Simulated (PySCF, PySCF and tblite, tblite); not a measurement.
# C4H8OS: a path driven as ring inversion, and NMR exchange, part 3 of 4

PySCF and tblite. Atoms count from 0. Earlier steps stand in the parts before.

## 20. Shieldings, start: PBE0/pcSseg-1

The job: settings as JSON, then the geometry in Å.

```
{"job": {"kind": "nmr", "xc": "PBE0", "basis": "pcSseg-1", "pop": false}, "charge": 0, "multiplicity": 1}
C      0.923363    -0.773654     0.228990
C     -0.507085    -1.142552    -0.138657
O     -1.465171    -0.348031     0.515976
C     -1.397390     0.992043     0.169432
S      0.131895     1.821101     0.717855
C      1.254996     0.667787    -0.128457
H      1.611174    -1.458680    -0.296115
H      1.065610    -0.921429     1.311452
H     -0.723366    -2.182933     0.144452
H     -0.640743    -1.060475    -1.238865
H     -2.230204     1.517441     0.657352
H     -1.485788     1.120913    -0.928761
H      1.187318     0.828718    -1.218938
H      2.274713     0.939277     0.182118
```

Standard output:

```text
coarse grid: 12016 points
cycle   1  E = -630.0855486588  dE =  7.455e-01  |g| = 5.238e-01  |ddm| = 3.309e+00
cycle   2  E = -630.0403251763  dE =  4.522e-02  |g| = 7.410e-01  |ddm| = 1.032e+00
cycle   3  E = -630.1383553876  dE = -9.803e-02  |g| = 7.959e-02  |ddm| = 6.474e-01
cycle   4  E = -630.1395395318  dE = -1.184e-03  |g| = 2.827e-02  |ddm| = 1.058e-01
cycle   5  E = -630.1397168024  dE = -1.773e-04  |g| = 7.198e-03  |ddm| = 3.430e-02
cycle   6  E = -630.1397282905  dE = -1.149e-05  |g| = 2.329e-03  |ddm| = 9.006e-03
cycle   7  E = -630.1397295696  dE = -1.279e-06  |g| = 4.932e-04  |ddm| = 2.699e-03
final grid: 110768 points
cycle   8  E = -630.1895797663  dE = -2.860e-05  |g| = 1.147e-02  |ddm| = 2.910e-02
cycle   9  E = -630.1895542212  dE =  2.555e-05  |g| = 1.628e-02  |ddm| = 1.827e-02
cycle  10  E = -630.1896057708  dE = -5.155e-05  |g| = 1.001e-03  |ddm| = 1.119e-02
cycle  11  E = -630.1896059731  dE = -2.024e-07  |g| = 2.798e-04  |ddm| = 1.230e-03
cycle  12  E = -630.1896059903  dE = -1.712e-08  |g| = 7.578e-05  |ddm| = 3.862e-04
cycle  13  E = -630.1896059916  dE = -1.312e-09  |g| = 1.871e-05  |ddm| = 8.971e-05
cycle  14  E = -630.1896059917  dE = -7.719e-11  |g| = 4.111e-06  |ddm| = 2.053e-05
converged SCF energy = -630.1896059917

GIAO shielding tensors (ppm)
atom      isotropic    diamagn.    paramagn.     s11        s22        s33       span
  0 C      155.971     248.025     -92.054    144.674    151.101    172.137     27.463
  1 C      113.985     244.500    -130.515     89.335    101.102    151.518     62.183
  2 O      273.423     394.864    -121.441    189.385    286.248    344.635    155.250
  3 C      109.133     245.885    -136.752     78.255    100.756    148.389     70.134
  4 S      495.401    1054.949    -559.548    307.153    544.415    634.636    327.483
  5 C      151.816     248.346     -96.531    145.152    151.619    158.676     13.524
  6 H       30.095      29.543       0.552     25.884     27.468     36.933     11.049
  7 H       29.418      29.503      -0.085     26.242     27.497     34.514      8.272
  8 H       27.363      28.595      -1.233     22.875     26.510     32.703      9.829
  9 H       28.056      29.876      -1.821     23.558     27.715     32.894      9.336
 10 H       26.665      27.911      -1.246     21.731     25.727     32.536     10.805
 11 H       26.640      29.078      -2.438     20.281     27.556     32.083     11.802
 12 H       28.535      29.834      -1.300     23.912     27.493     34.199     10.287
 13 H       28.805      29.035      -0.231     23.793     26.404     36.217     12.424
```

Wall time 11 s (1 thread of Intel Xeon 6975P-C, shared host); peak memory 0.72 GiB.

This run: HOMO -6.53 eV, LUMO 0.99 eV; dipole 2.21 D.

## 21. Shieldings, saddle of leg 7: PBE0/pcSseg-1

The job: settings as JSON, then the geometry in Å.

```
{"job": {"kind": "nmr", "xc": "PBE0", "basis": "pcSseg-1", "pop": false}, "charge": 0, "multiplicity": 1}
C      1.119687    -0.522295    -0.212442
C     -0.190642    -1.194774     0.142495
O     -1.219641    -0.617751    -0.625849
C     -1.724291     0.549364    -0.092184
S     -0.458277     1.798097     0.437761
C      1.146040     0.986973     0.071947
H      1.278805    -0.694383    -1.287932
H      1.952201    -1.012556     0.317233
H     -0.416273    -1.114483     1.223746
H     -0.156856    -2.263206    -0.116746
H     -2.338237     0.350546     0.808675
H     -2.359411     1.014904    -0.859231
H      1.610702     1.520398    -0.769538
H      1.756192     1.199164     0.962066
```

Standard output:

```text
coarse grid: 12016 points
cycle   1  E = -630.0721249502  dE =  7.142e-01  |g| = 5.157e-01  |ddm| = 3.308e+00
cycle   2  E = -630.0321651143  dE =  3.996e-02  |g| = 7.169e-01  |ddm| = 9.529e-01
cycle   3  E = -630.1229170689  dE = -9.075e-02  |g| = 7.841e-02  |ddm| = 5.854e-01
cycle   4  E = -630.1240930251  dE = -1.176e-03  |g| = 2.694e-02  |ddm| = 1.079e-01
cycle   5  E = -630.1242502792  dE = -1.573e-04  |g| = 6.963e-03  |ddm| = 3.250e-02
cycle   6  E = -630.1242607569  dE = -1.048e-05  |g| = 2.226e-03  |ddm| = 7.485e-03
cycle   7  E = -630.1242618927  dE = -1.136e-06  |g| = 5.033e-04  |ddm| = 2.424e-03
final grid: 110768 points
cycle   8  E = -630.1744640194  dE = -2.406e-05  |g| = 1.151e-02  |ddm| = 2.593e-02
cycle   9  E = -630.1744395501  dE =  2.447e-05  |g| = 1.608e-02  |ddm| = 1.828e-02
cycle  10  E = -630.1744909386  dE = -5.139e-05  |g| = 9.456e-04  |ddm| = 1.099e-02
cycle  11  E = -630.1744911163  dE = -1.777e-07  |g| = 2.518e-04  |ddm| = 1.079e-03
cycle  12  E = -630.1744911303  dE = -1.401e-08  |g| = 6.236e-05  |ddm| = 3.456e-04
cycle  13  E = -630.1744911312  dE = -8.646e-10  |g| = 1.722e-05  |ddm| = 7.839e-05
converged SCF energy = -630.1744911312

GIAO shielding tensors (ppm)
atom      isotropic    diamagn.    paramagn.     s11        s22        s33       span
  0 C      164.166     246.202     -82.036    153.305    164.988    174.204     20.900
  1 C      119.880     245.504    -125.623     96.447    106.505    156.689     60.242
  2 O      307.575     395.590     -88.016    234.946    314.310    373.469    138.523
  3 C      112.431     243.171    -130.740     77.972    104.268    155.054     77.082
  4 S      616.821    1054.645    -437.824    507.458    590.935    752.072    244.614
  5 C      159.370     246.070     -86.700    135.709    166.247    176.155     40.445
  6 H       29.581      29.690      -0.109     25.329     27.775     35.638     10.309
  7 H       29.919      29.257       0.662     25.274     27.730     36.754     11.481
  8 H       28.006      29.732      -1.726     24.706     26.573     32.740      8.034
  9 H       27.762      28.748      -0.986     23.369     26.624     33.294      9.925
 10 H       26.353      28.336      -1.983     20.181     26.410     32.469     12.287
 11 H       26.210      27.851      -1.641     20.950     25.769     31.913     10.963
 12 H       28.170      28.747      -0.578     22.129     27.004     35.375     13.246
 13 H       28.436      29.034      -0.598     22.630     27.242     35.437     12.806
```

Wall time 9.9 s (1 thread of Intel Xeon 6975P-C, shared host); peak memory 0.73 GiB.

This run: HOMO -6.19 eV, LUMO 1.01 eV; dipole 1.84 D.

## 22. Shieldings, end: PBE0/pcSseg-1

The job: settings as JSON, then the geometry in Å.

```
{"job": {"kind": "nmr", "xc": "PBE0", "basis": "pcSseg-1", "pop": false}, "charge": 0, "multiplicity": 1}
C      1.004597    -0.358252    -0.387513
C     -0.067776    -1.242370     0.255583
O     -1.164866    -0.507790     0.753416
C     -1.617835     0.471242    -0.111741
S     -0.500924     1.940821    -0.134220
C      1.028819     1.023057     0.246576
H      0.828423    -0.244666    -1.469796
H      1.985880    -0.848413    -0.278527
H      0.342596    -1.771086     1.129090
H     -0.415872    -2.009998    -0.464515
H     -2.596798     0.824845     0.241043
H     -1.732870     0.081857    -1.142002
H      1.857465     1.630320    -0.145464
H      1.149225     0.952426     1.339526
```

Standard output:

```text
coarse grid: 12016 points
cycle   1  E = -630.0790103187  dE =  7.247e-01  |g| = 5.172e-01  |ddm| = 3.303e+00
cycle   2  E = -630.0382723091  dE =  4.074e-02  |g| = 7.213e-01  |ddm| = 1.006e+00
cycle   3  E = -630.1303146570  dE = -9.204e-02  |g| = 7.877e-02  |ddm| = 6.288e-01
cycle   4  E = -630.1314811726  dE = -1.167e-03  |g| = 2.738e-02  |ddm| = 1.045e-01
cycle   5  E = -630.1316474373  dE = -1.663e-04  |g| = 6.579e-03  |ddm| = 3.317e-02
cycle   6  E = -630.1316566274  dE = -9.190e-06  |g| = 2.218e-03  |ddm| = 7.334e-03
final grid: 110768 points
cycle   7  E = -630.1815943988  dE = -2.406e-05  |g| = 1.162e-02  |ddm| = 2.755e-02
cycle   8  E = -630.1815668904  dE =  2.751e-05  |g| = 1.655e-02  |ddm| = 2.064e-02
cycle   9  E = -630.1816218677  dE = -5.498e-05  |g| = 9.954e-04  |ddm| = 1.259e-02
cycle  10  E = -630.1816220620  dE = -1.943e-07  |g| = 2.559e-04  |ddm| = 1.161e-03
cycle  11  E = -630.1816220762  dE = -1.416e-08  |g| = 7.450e-05  |ddm| = 3.486e-04
cycle  12  E = -630.1816220773  dE = -1.194e-09  |g| = 2.218e-05  |ddm| = 8.611e-05
cycle  13  E = -630.1816220775  dE = -1.165e-10  |g| = 3.847e-06  |ddm| = 2.315e-05
converged SCF energy = -630.1816220775

GIAO shielding tensors (ppm)
atom      isotropic    diamagn.    paramagn.     s11        s22        s33       span
  0 C      159.538     249.500     -89.962    153.645    159.284    165.684     12.039
  1 C      118.249     242.710    -124.461     93.881    101.939    158.926     65.045
  2 O      306.284     395.227     -88.943    243.826    320.110    354.915    111.089
  3 C      115.949     245.815    -129.866     83.043    109.427    155.377     72.334
  4 S      505.577    1054.719    -549.142    377.493    456.564    682.674    305.182
  5 C      159.462     247.846     -88.384    149.008    160.247    169.132     20.124
  6 H       29.537      30.500      -0.963     26.363     27.343     34.905      8.542
  7 H       29.669      29.610       0.060     25.574     26.907     36.526     10.952
  8 H       27.544      28.934      -1.390     22.546     26.596     33.489     10.942
  9 H       27.607      28.809      -1.202     22.501     27.001     33.319     10.818
 10 H       26.708      27.887      -1.179     21.921     25.427     32.778     10.857
 11 H       26.909      29.239      -2.330     21.259     26.882     32.586     11.328
 12 H       28.936      28.845       0.091     23.918     26.469     36.420     12.502
 13 H       28.513      29.461      -0.949     23.459     26.542     35.537     12.078
```

Run time: 10 s. Hardware: 1 thread of Intel Xeon 6975P-C, shared host; peak memory 0.74 GiB.

In short: HOMO -6.30 eV, LUMO 0.91 eV; dipole 2.25 D.

## 23. Single-point energy, saddle of leg 1: PBE0/pcSseg-1

The job: settings as JSON, then the geometry in Å.

```
{"job": {"kind": "sp", "xc": "PBE0", "basis": "pcSseg-1", "pop": false}, "charge": 0, "multiplicity": 1}
C      0.933849    -0.823012     0.149338
C     -0.523849    -1.086879    -0.167524
O     -1.322577    -0.275205     0.660248
C     -1.495972     1.006202     0.181008
S      0.052170     1.870524    -0.365695
C      1.374342     0.628506    -0.092577
H      1.576346    -1.505409    -0.430013
H      1.074564    -1.075342     1.211497
H     -0.783716    -2.131345     0.059472
H     -0.753605    -0.903937    -1.235379
H     -1.949622     1.600960     0.986561
H     -2.169709     1.021808    -0.698675
H      1.989955     0.696314    -1.001509
H      1.997825     0.976816     0.743248
```

Standard output:

```text
coarse grid: 12016 points
cycle   1  E = -630.0724161873  dE =  7.147e-01  |g| = 5.156e-01  |ddm| = 3.309e+00
cycle   2  E = -630.0324466919  dE =  3.997e-02  |g| = 7.169e-01  |ddm| = 9.528e-01
cycle   3  E = -630.1231896257  dE = -9.074e-02  |g| = 7.833e-02  |ddm| = 5.852e-01
cycle   4  E = -630.1243636077  dE = -1.174e-03  |g| = 2.693e-02  |ddm| = 1.078e-01
cycle   5  E = -630.1245207203  dE = -1.571e-04  |g| = 6.952e-03  |ddm| = 3.249e-02
cycle   6  E = -630.1245311571  dE = -1.044e-05  |g| = 2.224e-03  |ddm| = 7.463e-03
cycle   7  E = -630.1245322908  dE = -1.134e-06  |g| = 5.021e-04  |ddm| = 2.419e-03
final grid: 110768 points
cycle   8  E = -630.1744548681  dE = -2.412e-05  |g| = 1.126e-02  |ddm| = 2.523e-02
cycle   9  E = -630.1744318539  dE =  2.301e-05  |g| = 1.567e-02  |ddm| = 1.765e-02
cycle  10  E = -630.1744804402  dE = -4.859e-05  |g| = 9.214e-04  |ddm| = 1.060e-02
cycle  11  E = -630.1744806073  dE = -1.671e-07  |g| = 2.512e-04  |ddm| = 1.055e-03
cycle  12  E = -630.1744806212  dE = -1.389e-08  |g| = 6.257e-05  |ddm| = 3.391e-04
cycle  13  E = -630.1744806220  dE = -8.754e-10  |g| = 1.698e-05  |ddm| = 7.868e-05
converged SCF energy = -630.1744806220
```

It took 4.9 s on 1 thread of Intel Xeon 6975P-C, shared host; peak memory 0.58 GiB.

In short: HOMO -6.19 eV, LUMO 1.01 eV; dipole 1.84 D.

Single-point energy, minimum 1: PBE0/pcSseg-1:

The job: settings as JSON, then the geometry in Å.

```
{"job": {"kind": "sp", "xc": "PBE0", "basis": "pcSseg-1", "pop": false}, "charge": 0, "multiplicity": 1}
C      0.778019    -0.685136     0.319060
C     -0.485178    -1.156739    -0.385492
O     -1.621581    -0.376332    -0.076831
C     -1.374195     0.953350     0.248148
S     -0.082087     1.739073    -0.759723
C      1.290340     0.650076    -0.225511
H      1.563665    -1.450101     0.211034
H      0.574249    -0.608222     1.399315
H     -0.729778    -2.188873    -0.091693
H     -0.317254    -1.153590    -1.480337
H     -1.101716     1.068402     1.314376
H     -2.296423     1.526313     0.071799
H      1.902341     0.489961    -1.126456
H      1.920720     1.166454     0.515095
```

Standard output:

```text
coarse grid: 12016 points
cycle   1  E = -630.0751100707  dE =  7.337e-01  |g| = 5.293e-01  |ddm| = 3.321e+00
cycle   2  E = -630.0311620912  dE =  4.395e-02  |g| = 7.422e-01  |ddm| = 9.790e-01
cycle   3  E = -630.1282981616  dE = -9.714e-02  |g| = 7.593e-02  |ddm| = 6.084e-01
cycle   4  E = -630.1293831153  dE = -1.085e-03  |g| = 2.694e-02  |ddm| = 9.851e-02
cycle   5  E = -630.1295446146  dE = -1.615e-04  |g| = 7.007e-03  |ddm| = 3.235e-02
cycle   6  E = -630.1295554844  dE = -1.087e-05  |g| = 2.267e-03  |ddm| = 8.432e-03
cycle   7  E = -630.1295566945  dE = -1.210e-06  |g| = 4.720e-04  |ddm| = 2.519e-03
final grid: 110768 points
cycle   8  E = -630.1797477775  dE = -2.836e-05  |g| = 1.177e-02  |ddm| = 3.034e-02
cycle   9  E = -630.1797204846  dE =  2.729e-05  |g| = 1.671e-02  |ddm| = 1.857e-02
cycle  10  E = -630.1797755607  dE = -5.508e-05  |g| = 9.501e-04  |ddm| = 1.128e-02
cycle  11  E = -630.1797757376  dE = -1.769e-07  |g| = 2.922e-04  |ddm| = 1.110e-03
cycle  12  E = -630.1797757565  dE = -1.888e-08  |g| = 6.607e-05  |ddm| = 3.800e-04
cycle  13  E = -630.1797757575  dE = -9.562e-10  |g| = 2.128e-05  |ddm| = 8.117e-05
converged SCF energy = -630.1797757575
```

Run time: 4.9 s. Hardware: 1 thread of Intel Xeon 6975P-C, shared host; peak memory 0.58 GiB.

Key values: HOMO -6.52 eV, LUMO 0.90 eV; dipole 2.25 D.

**Single-point energy, minimum 2: PBE0/pcSseg-1**

The job: settings as JSON, then the geometry in Å.

```
{"job": {"kind": "sp", "xc": "PBE0", "basis": "pcSseg-1", "pop": false}, "charge": 0, "multiplicity": 1}
C      0.858902    -0.650467     0.319075
C     -0.439441    -1.147432    -0.323089
O     -1.283058    -0.099104    -0.747745
C     -1.409148     0.922738     0.175348
S      0.090426     1.998315     0.221064
C      1.274276     0.694533    -0.254568
H      1.650183    -1.399799     0.153671
H      0.747125    -0.547033     1.410881
H     -0.981796    -1.816901     0.374449
H     -0.221455    -1.725906    -1.233465
H     -1.610684     0.530496     1.191123
H     -2.248618     1.565048    -0.125650
H      1.344691     0.649107    -1.353226
H      2.253103     1.011549     0.133372
```

Standard output:

```text
coarse grid: 12016 points
cycle   1  E = -630.0788302626  dE =  7.243e-01  |g| = 5.175e-01  |ddm| = 3.302e+00
cycle   2  E = -630.0380519039  dE =  4.078e-02  |g| = 7.218e-01  |ddm| = 1.006e+00
cycle   3  E = -630.1302065419  dE = -9.215e-02  |g| = 7.878e-02  |ddm| = 6.280e-01
cycle   4  E = -630.1313739553  dE = -1.167e-03  |g| = 2.738e-02  |ddm| = 1.045e-01
cycle   5  E = -630.1315401234  dE = -1.662e-04  |g| = 6.570e-03  |ddm| = 3.314e-02
cycle   6  E = -630.1315492813  dE = -9.158e-06  |g| = 2.214e-03  |ddm| = 7.310e-03
final grid: 110768 points
cycle   7  E = -630.1816042371  dE = -2.823e-05  |g| = 1.127e-02  |ddm| = 2.683e-02
cycle   8  E = -630.1815789456  dE =  2.529e-05  |g| = 1.595e-02  |ddm| = 1.982e-02
cycle   9  E = -630.1816302483  dE = -5.130e-05  |g| = 9.793e-04  |ddm| = 1.200e-02
cycle  10  E = -630.1816304337  dE = -1.854e-07  |g| = 2.678e-04  |ddm| = 1.152e-03
cycle  11  E = -630.1816304491  dE = -1.544e-08  |g| = 7.548e-05  |ddm| = 3.600e-04
cycle  12  E = -630.1816304503  dE = -1.224e-09  |g| = 2.288e-05  |ddm| = 8.911e-05
cycle  13  E = -630.1816304505  dE = -1.235e-10  |g| = 3.937e-06  |ddm| = 2.270e-05
converged SCF energy = -630.1816304505
```

It took 5.4 s on 1 thread of Intel Xeon 6975P-C, shared host; peak memory 0.58 GiB.

Key values: HOMO -6.30 eV, LUMO 0.91 eV; dipole 2.25 D.

(Part 3 of 4 ends here.)
